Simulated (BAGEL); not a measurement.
# UHF/6-31G(d) (density fitting with qzvpp-jkfit, spherical functions) run of C3H5 (SMILES [CH2]C=C)

What is the vertical ionisation energy of C3H5 at UHF/6-31G* (density fitting with qzvpp-jkfit, spherical functions)? 

The calculation is run with BAGEL 1.2.2.

1 further run of the same task is left out (set aside as unsound or not needed).

### Step 1. The structure to begin with

C3H5: 8 atoms, total charge 0, spin state doublet. As SMILES, `[CH2]C=C`. Geometry: relaxed at PBE0-D4/def2-TZVP.

Bond lengths: C1–C2 1.378 Å, C2–C3 1.378 Å, C1–H4 1.084 Å, C1–H5 1.082 Å, C2–H6 1.088 Å, C3–H7 1.084 Å, C3–H8 1.082 Å. Angles: C1–C2–C3 124.8°, C1–C2–H6 117.6°, C3–C2–H6 117.6°, C2–C1–H4 120.9°, C2–C1–H5 121.5°, C2–C3–H7 120.9°, C2–C3–H8 121.5°, H4–C1–H5 117.6°, H7–C3–H8 117.6°.

### Step 2. The energy at UHF/6-31G(d) (density fitting with qzvpp-jkfit, spherical functions)

The input, calc.json:

```json
{ "bagel" : [

{
  "title" : "molecule",
  "basis" : "6-31gs.json",
  "df_basis" : "qzvpp-jkfit",
  "angstrom" : "true",
  "geometry" : [
    { "atom" : "C", "xyz" : [      -0.457100,       0.959200,      -0.623300 ] },
    { "atom" : "C", "xyz" : [       0.342900,       0.233000,       0.231900 ] },
    { "atom" : "C", "xyz" : [       0.220600,      -1.119900,       0.463300 ] },
    { "atom" : "H", "xyz" : [      -1.255800,       0.480900,      -1.179400 ] },
    { "atom" : "H", "xyz" : [      -0.314100,       2.022300,      -0.765500 ] },
    { "atom" : "H", "xyz" : [       1.128300,       0.766400,       0.762900 ] },
    { "atom" : "H", "xyz" : [      -0.544000,      -1.703500,      -0.037600 ] },
    { "atom" : "H", "xyz" : [       0.879200,      -1.638400,       1.147600 ] }
  ]
},

{
  "title" : "uhf",
  "nopen" : 1
},

{
  "title" : "print",
  "file" : "orbitals.molden",
  "orbitals" : "true"
}

]}
```

The basis set 6-31G* is read from a file made from the Basis Set Exchange's data (not shown).

Run with:

```bash
$ BAGEL_NUM_THREADS=1 BAGEL calc.json > calc.out
```

The program printed:

```text
* using 1 threads per process

  ===============================================================
  ===============================================================

  *** Geometry ***

  { "atom" : "C", "xyz" : [     -0.863794,      1.812625,     -1.177866 ] },
  { "atom" : "C", "xyz" : [      0.647987,      0.440306,      0.438227 ] },
  { "atom" : "C", "xyz" : [      0.416874,     -2.116304,      0.875510 ] },
  { "atom" : "H", "xyz" : [     -2.373118,      0.908769,     -2.228743 ] },
  { "atom" : "H", "xyz" : [     -0.593563,      3.821593,     -1.446585 ] },
  { "atom" : "H", "xyz" : [      2.132178,      1.448286,      1.441672 ] },
  { "atom" : "H", "xyz" : [     -1.028011,     -3.219148,     -0.071054 ] },
  { "atom" : "H", "xyz" : [      1.661447,     -3.096127,      2.168650 ] },

  Number of auxiliary basis functions:      315

  Since a DF basis is specified, we compute 2- and 3-index integrals:
    o Being stored without compression. Storage requirement is 0.007 GB

  Number of basis functions:       52
  Number of electrons      :       23

    * METHOD: MOLECULE                             0.08

  *** Open-shell HF ***

  === Nuclear Repulsion ===
    65.1475971735

      * DIIS with orbital gradients will be used.

  === UHF iteration (6-31gs.json) ===
      0       -116.37166646          0.03622554           0.02
      1       -116.44799968          0.01061733           0.02
      2       -116.45963217          0.00400244           0.02
      3       -116.46293398          0.00086676           0.02
      4       -116.46523293          0.00031284           0.02
      5       -116.46600343          0.00022743           0.02
      6       -116.46701823          0.00006407           0.02
      7       -116.46703111          0.00001772           0.02
      8       -116.46703546          0.00000536           0.02
      9       -116.46703612          0.00000239           0.02
     10       -116.46703630          0.00000059           0.02
     11       -116.46703634          0.00000029           0.02
     12       -116.46703635          0.00000012           0.02
     13       -116.46703635          0.00000003           0.02
     14       -116.46703636          0.00000001           0.02
     15       -116.46703636          0.00000000           0.02
    * SCF iteration converged.

    * S^2 (UHF) is 0.9601

    * Permanent dipole moment:
           (   -0.012448,    -0.008469,    -0.008445) a.u.

    * METHOD: UHF                                  0.37

    * METHOD: PRINT                                0.01

  ===============================================================
```

Run time: 0.62 s. Hardware: 1 thread of Arm Neoverse V1, shared host.

### Step 3. The singlet cation, same level

Changes to calc.json since step 2:

```diff
@@ -6,3 +6,3 @@
   "df_basis" : "qzvpp-jkfit",
-  "angstrom" : "true",
+  "angstrom" : true,
   "geometry" : [
@@ -19,12 +19,5 @@
 
-{
-  "title" : "uhf",
-  "nopen" : 1
-},
+{ "title" : "hf", "charge" : 1 },
 
-{
-  "title" : "print",
-  "file" : "orbitals.molden",
-  "orbitals" : "true"
-}
+{ "title" : "print", "file" : "orbitals.molden", "orbitals" : true }
```

The basis set 6-31G* is read from a file made from the Basis Set Exchange's data (not shown).

Run with:

```bash
$ BAGEL_NUM_THREADS=1 BAGEL calc.json > calc.out
```

The program printed:

```text
* using 1 threads per process

  ===============================================================
  ===============================================================

  *** Geometry ***

  { "atom" : "C", "xyz" : [     -0.863794,      1.812625,     -1.177866 ] },
  { "atom" : "C", "xyz" : [      0.647987,      0.440306,      0.438227 ] },
  { "atom" : "C", "xyz" : [      0.416874,     -2.116304,      0.875510 ] },
  { "atom" : "H", "xyz" : [     -2.373118,      0.908769,     -2.228743 ] },
  { "atom" : "H", "xyz" : [     -0.593563,      3.821593,     -1.446585 ] },
  { "atom" : "H", "xyz" : [      2.132178,      1.448286,      1.441672 ] },
  { "atom" : "H", "xyz" : [     -1.028011,     -3.219148,     -0.071054 ] },
  { "atom" : "H", "xyz" : [      1.661447,     -3.096127,      2.168650 ] },

  Number of auxiliary basis functions:      315

  Since a DF basis is specified, we compute 2- and 3-index integrals:
    o Being stored without compression. Storage requirement is 0.007 GB

  Number of basis functions:       52
  Number of electrons      :       23

    * METHOD: MOLECULE                             0.08

  *** RHF ***

  === Nuclear Repulsion ===
    65.1475971735

      * DIIS with orbital gradients will be used.

  === RHF iteration (6-31gs.json) ===
      0       -116.12933700          0.01555700           0.01
      1       -116.18591500          0.00392672           0.01
      2       -116.18992225          0.00139553           0.01
      3       -116.19030862          0.00021483           0.01
      4       -116.19033389          0.00007430           0.01
      5       -116.19033649          0.00002074           0.01
      6       -116.19033671          0.00000442           0.01
      7       -116.19033672          0.00000056           0.01
      8       -116.19033672          0.00000014           0.01
      9       -116.19033672          0.00000005           0.01
     10       -116.19033672          0.00000001           0.01
    * SCF iteration converged.

    * Permanent dipole moment:
           (    0.254095,     0.172771,     0.171851) a.u.

    * METHOD: HF                                   0.16

    * METHOD: PRINT                                0.01

  ===============================================================
```

Wall time 0.4 s (1 thread of Arm Neoverse V1, shared host).

### Step 4. Outcome

Level: UHF/6-31G* (density fitting with qzvpp-jkfit, spherical functions).

| quantity | value |
| --- | --- |
| doublet C3H5: total energy | -116.46704 Eh |
| doublet C3H5: dipole moment | 0.04 D |
| doublet C3H5: ⟨S²⟩ | 0.960 |
| singlet cation: total energy | -116.19034 Eh |
| singlet cation: HOMO energy | -17.74 eV |
| singlet cation: LUMO energy | -6.01 eV |
| singlet cation: HOMO–LUMO gap | 11.73 eV |
| vertical ionisation energy (to the singlet cation) | 7.529 eV |

In words: Removing an electron at fixed nuclei costs 7.53 eV (174 kcal/mol). Only the singlet of the ionised species was computed; a triplet could lie lower. ⟨S²⟩ (doublet C3H5) is 0.96 where a pure doublet has 0.75: the reference is spin-contaminated.
